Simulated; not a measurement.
System: trihydroxy(methyl)silane, CH$_{6}$O$_{3}$Si (charge 0, singlet). SMILES: C[Si](O)(O)O
Structure (B3LYP-D3(BJ)/def2-TZVP minimum search):
```
Si
O 1 1.6421
H 2 0.9609 1 117.50
O 1 1.6430 2 109.40 3 -44.62
H 4 0.9603 1 116.73 2 134.43
O 1 1.6522 2 112.65 3 70.49
H 6 0.9599 1 118.42 2 58.92
C 1 1.8510 2 105.67 3 -166.37
H 8 1.0912 1 110.82 2 -178.04
H 8 1.0913 9 108.25 1 121.28
H 8 1.0921 9 108.23 10 116.50
```
Charge 0, spin multiplicity 1.


Quantity: enthalpy of formation at 298 K (from the atomisation energy, B3LYP-D3(BJ)/def2-TZVP harmonic zero-point and thermal terms from the program, and the atoms' enthalpies of formation in the G2/97 table, which holds older values for B and Si; no spin-orbit terms, and no core term in the frozen-core levels), in eV. Correlated levels leave the core frozen unless marked. UHF or UKS for open shells. No spin-orbit coupling. Non-relativistic. The coupled-cluster limit lacks core correlation, which all-electron functionals hold. Basis-set limits of correlation are two-point, X^-3; Hartree-Fock from the larger set.

```
level                            program  enthalpy of formation at 298 K (eV)
------------------------  --------------  -----------------------------------
BLYP-D3(BJ)/def2-TZVPD   unnamed + dftd3                               -10.46
revPBE-D3(BJ)/def2-TZVPD  unnamed + dftd3                                -9.81
```

**Question.** What does CCSD(T)/CBS(aug-cc-pV(T+d)Z,aug-cc-pV(Q+d)Z) give?

**Answer.** -11.11 eV
